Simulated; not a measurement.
A made-up structure of CH$_{3}$NS$_{2}$, closed shell:

N1  (0.994, -0.960, 0.386)
C2  (0.269, -0.220, 0.176)
S3  (0.526, 0.948, 1.356)
S4  (-1.000, -0.304, -1.222)
H5  (0.849, -1.553, -0.396)
H6  (-0.670, 1.222, 1.080)
H7  (-0.967, 0.868, -1.378)
(Å)

It is relaxed with PBE-D4/def2-SVP and then PBE0-D4/def2-TZVP. Atoms count as bonded within 1.22 times the sum of their covalent radii (H–H: 0.88 Å). The end point is not checked to be a true minimum.

Q: Does its bonding change? (A judgement: the text doesn't fix the answer.)

A: Computed: No: no bond forms or breaks.

Where it ends: The first stage lowers the energy by 5.08 eV in 10 steps. It ends as CH₃NS₂ ([NH][C]([SH])[SH]):
| atom | x (Å) | y (Å) | z (Å) |
| --- | --- | --- | --- |
| N1 | 1.1243 | -1.2191 | 0.2982 |
| C2 | 0.2970 | -0.2819 | 0.1488 |
| S3 | 0.3740 | 1.0627 | 1.2875 |
| S4 | -0.9429 | -0.2574 | -1.1260 |
| H5 | 1.0744 | -1.9068 | -0.4499 |
| H6 | -0.8647 | 1.5277 | 1.0701 |
| H7 | -1.0621 | 1.0750 | -1.2286 |

Labels in which every atom is bracketed show which atoms are joined, not bond orders.

For scale, one of the runs: PBE0-D4/def2-TZVP relaxation, 154 basis functions, launched by `dft run in.yaml --threads 2 --pin off --events-out ev --progress --plain --max-ram 4352MiB`. The run took about 23 s on 2 CPU threads of an Intel Xeon Platinum 8488C (shared host).
